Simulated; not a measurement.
Program: an electronic-structure code.

Input file:

```yaml
crystal:
  periodic: [false, false, false]
  atoms:
    - { symbol: Al, position_ang: [0.027358, 0.112064, 0.008703] }
    - { symbol: H, position_ang: [-0.16443, -0.853876, 1.269347] }
    - { symbol: "N", position_ang: [1.660533, 0.087145, -0.771252] }
    - { symbol: H, position_ang: [2.427297, -0.460781, -0.429101] }
    - { symbol: H, position_ang: [1.813057, 0.285881, -1.742147] }
    - { symbol: H, position_ang: [-1.211866, 0.395892, -0.961355] }
    - { symbol: "N", position_ang: [0.074572, 1.957785, 1.030547] }
    - { symbol: H, position_ang: [0.975871, 2.367553, 0.839925] }
    - { symbol: H, position_ang: [-0.635781, 2.601814, 0.719662] }
    - { symbol: H, position_ang: [-0.016912, 1.851423, 2.028471] }
basis:
  gaussian: { orbitals: def2-SVP }
hamiltonian:
  xc: hf
neb:
  order_check: false
  images: 5
  f_tol: 0.03
  max_iterations: 8
  final_atoms:
    - { symbol: Al, position_ang: [0.24184891, 0.71331897, -0.82724084] }
    - { symbol: H, position_ang: [-0.57098508, 0.30428236, 3.62181692] }
    - { symbol: "N", position_ang: [1.81675276, 0.06115759, -1.30796796] }
    - { symbol: H, position_ang: [1.9411022, -0.66880074, -1.98319676] }
    - { symbol: H, position_ang: [2.71037003, 0.34821186, -0.95735666] }
    - { symbol: H, position_ang: [-1.07401032, 0.16011332, -1.49569233] }
    - { symbol: "N", position_ang: [0.12960263, 1.98462491, 0.40705437] }
    - { symbol: H, position_ang: [0.89599079, 2.41701428, 0.88649291] }
    - { symbol: H, position_ang: [-0.72819872, 2.41747225, 0.69166598] }
    - { symbol: H, position_ang: [-0.41277422, 0.60750522, 2.95722437] }
  initial_path: idpp
  relax_end_points: true
```

Launched with:

```bash
$ dft run input.yaml --threads 2 --pin off --max-ram 3072MiB --backend cpu --events-out ev --progress --plain --runs-dir out
```

Question: What does the program answer?

Answer: The input was rejected before any iteration.

```
Error: invalid value for `basis.gaussian`: such a run doesn't read neb.relax_end_points; remove what it names
```

Run time: the run behind this (10 atoms in its input) lasted 0.02 s of wall time on 2 threads of Arm Neoverse V1. The host was shared, and the program was a development build.
